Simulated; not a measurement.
## Which isomer of AlH4NS gives these data?

These gas-phase data were calculated for one isomer of AlH4NS at B3LYP-D4/def2-TZVP (harmonic, unscaled wavenumbers; equilibrium rotational constants with average atomic masses):

| Property | Result |
| --- | --- |
| rotational constants | 21.36, 3.481, 2.993 GHz |
| all wavenumbers above 1500 cm⁻¹ | 3654, 3570, 2675, 1965, 1574 |

Candidates:

(1) `[NH2+]1[AlH2-][S]1`, a singlet
(2) `[NH2][AlH][SH]`, a singlet

Question: Which candidate do the data belong to?

Answer: Candidate (2). The band at 2675 cm⁻¹ lies where the S–H stretch is expected; (1) has no mode between 2500 and 2800 cm⁻¹.

The same quantities for all candidates:

```tsv
	rotational constants (GHz)	wavenumbers above 1500 cm⁻¹	E above the lowest, B3LYP-D4/def2-TZVP (kcal/mol)
(1)	13.18, 5.77, 4.38	3571, 3487, 1945, 1939, 1595	37.9
(2)	21.36, 3.481, 2.993	3654, 3570, 2675, 1965, 1574	0.0
```

Harmonic stretches to hydrogen usually lie a few per cent above observed fundamentals. Each candidate is one conformer. Programs: an electronic-structure code.

Time and hardware: 4 timed runs behind this (inputs of 7 atoms) needed 6.6 to 46 s of wall time each, on 2 threads of Arm Neoverse V2. Launch command: `dft run input.yaml --threads 2 --pin off --max-ram 4350MiB --events-out events.jsonl --progress --plain --runs-dir runs`. The hosts were shared with other jobs. The program was a development build.
